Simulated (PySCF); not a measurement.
Species: C3H4ClF.
SMILES: `C1(CC1)(Cl)F`

Computed, not measured: EOM-IP-CCSD/aug-cc-pVDZ in PySCF, restricted Hartree–Fock reference, frozen core, non-relativistic, gas phase, PBE0-D3(BJ)/def2-SVP geometry.

Hartree–Fock orbital energies give these Koopmans values (eV): HOMO 11.29, HOMO-1 12.25, HOMO-2 13.01, HOMO-3 13.91, HOMO-4 14.95, HOMO-5 15.88, HOMO-6 17.34, HOMO-7 19.12.

Question: What vertical ionisation energies does EOM-IP-CCSD give?

Answer: 
| leading hole (HF orbital) | Koopmans (eV) | EOM-IP-CCSD (eV) | change (eV) | one-hole share |
| --- | --- | --- | --- | --- |
| HOMO | 11.29 | 10.36 | -0.93 | 0.96 |
| HOMO-1 | 12.25 | 11.45 | -0.80 | 0.96 |
| HOMO-2 | 13.01 | 12.01 | -1.00 | 0.96 |
| HOMO-3 | 13.91 | 12.61 | -1.30 | 0.95 |
| HOMO-4 | 14.95 | 13.93 | -1.02 | 0.96 |
| HOMO-5 | 15.88 | 14.56 | -1.32 | 0.95 |
| HOMO-6 | 17.34 | 15.50 | -1.84 | 0.95 |
| HOMO-7 | 19.12 | 16.41 | -2.71 | 0.94 |

Question: Does the order of the lines follow the orbital energies?

Answer: Yes, no two lines change places. The corrections run from -2.71 to -0.80 eV, with a mean of -1.37 eV over the 8 lines; no line lies above its Koopmans value. Koopmans values leave out both the relaxation of the orbitals and the change in correlation energy.

Question: At what kinetic energies would He I light (21.22 eV) eject these electrons?

Answer: 10.86 eV (HOMO), 9.77 eV (HOMO-1), 9.21 eV (HOMO-2), 8.61 eV (HOMO-3), 7.29 eV (HOMO-4), 6.66 eV (HOMO-5), 5.72 eV (HOMO-6), 4.81 eV (HOMO-7).

Question: What total energy has the lowest final state, and which wavelength reaches it?

Answer: E(CCSD) + ionisation energy = -675.66863 + 0.38069 = -675.28794 Eh, at the geometry of the initial state. The threshold wavelength is 1239.84 eV nm/10.36 eV = 119.7 nm.

One root was sought for each valence orbital with −ε under 21 eV, eight at most, so deeper holes and satellites are missing; no vibrational structure.

The PySCF run behind this (9 atoms in its input) took 3.5 min (wall time) on one thread of Intel Xeon Platinum 8488C, with a peak memory of 2.9 GiB. The host was shared with other jobs.
